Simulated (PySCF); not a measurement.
Gas-phase reaction: 4 (CH₃)₂Si + 3 CH₂F₂ → 4 CH₃SiH₃ + 2 C₂HF₃ + C₃H₄ (propyne)

Computed with PySCF and rigid-rotor harmonic-oscillator thermochemistry at 1 bar. † marks an energy on the PBE0/def2-TZVP geometry and frequencies; other levels use their own. MP2 freezes the core. 6-31G* has spherical d functions here. All species are closed-shell singlets. (CH₃)₂Si: computed as isolated molecules; such fragments, hydroxides, amides, oligomers or adducts are transient or little studied in the gas. MP2 isn't extrapolated to the basis-set limit.

r2SCAN/def2-TZVP† gives ΔH°(298 K) = -203 kJ.

**Question.** What do PBE/def2-SVP, MP2/def2-SVP†, HF/6-31G* give?

**Answer.** PBE/def2-SVP: -204 kJ; MP2/def2-SVP†: -208 kJ; HF/6-31G*: -169 kJ. For scale, ΔH°(298 K) is -203 kJ at this level, -139 kJ at ωB97M-V/def2-TZVP†, and runs from -389 to -123 kJ over the 20 levels computed.
